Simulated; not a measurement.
## Sc3Pb: from a trial structure to a relaxed crystal

Level of theory: DFT PBE, scalar-relativistic, plane waves, PAW. Cutoff 420 eV, Γ-centred k mesh, Gaussian smearing, no spin polarisation in the final step.

Sc3Pb was placed on the Li3N structure type (P6/mmm, No. 191), with Pb in place of N, Sc in place of Li, at a guessed volume.

```xyz
4
Lattice="4.7361 0.0000 0.0000 -2.3680 4.1015 0.0000 0.0000 0.0000 4.9984" Properties=species:S:1:pos:R:3 pbc="T T T"
Sc    0.0000    0.0000    2.4992
Sc    0.0000    2.7344    0.0000
Sc    2.3680    1.3672    0.0000
Pb    0.0000    0.0000    0.0000
```

Cell and atoms relax at zero pressure; the relaxation can't lower the symmetry of the start. After a coarse first stage the cell is made exact in the group found at 0.06 Å.

Energies over the elements count from the elements' standard structures at the same level, with no empirical corrections.

Task: Which crystal results?

Result: It keeps P6/mmm (No. 191). The result has the Li3N structure. Conventional cell: a = 5.218 Å, c = 5.566 Å. Around Sc on Wyckoff site b (1 atom of the primitive cell) lie 2 Pb at 2.78 Å; around Sc on Wyckoff site c (2 atoms of the primitive cell) lie 3 Pb at 3.01 Å and 3 Sc at 3.01 Å; around Pb lie 2 Sc at 2.78 Å and 6 Sc at 3.01 Å.

Space group P6/mmm (No. 191). a = 5.218 Å, b = 5.218 Å, c = 5.566 Å, α = 90.00°, β = 90.00°, γ = 120.00°
| atom | site | symmetry | x | y | z |
| --- | --- | --- | --- | --- | --- |
| Sc | 1b | 6/mmm | 0.0000 | 0.0000 | 0.5000 |
| Sc | 2c | -6m2 | 0.3333 | 0.6667 | 0.0000 |
| Pb | 1a | 6/mmm | 0.0000 | 0.0000 | 0.0000 |

Task: What are its volume, energy, density and gap?

Result: The volume per atom is 32.81 Å³ and the density is 4.33 g/cm³. The energy over the elements is 0.52 eV/atom and the gap on the 12×12×8 mesh is 0 eV (a metal).

The final run used a 12×12×8 mesh on its 4-atom cell and 0.10 eV smearing. For metals, differences of a few meV/atom aren't resolved. Spin–orbit coupling is left out. Symmetry constrained the relaxation, so the result can be a saddle point.

Cost: 3 runs of about 1.1 core-minutes in all, on Intel Xeon Platinum 8581C (Emerald Rapids) (shared hosts).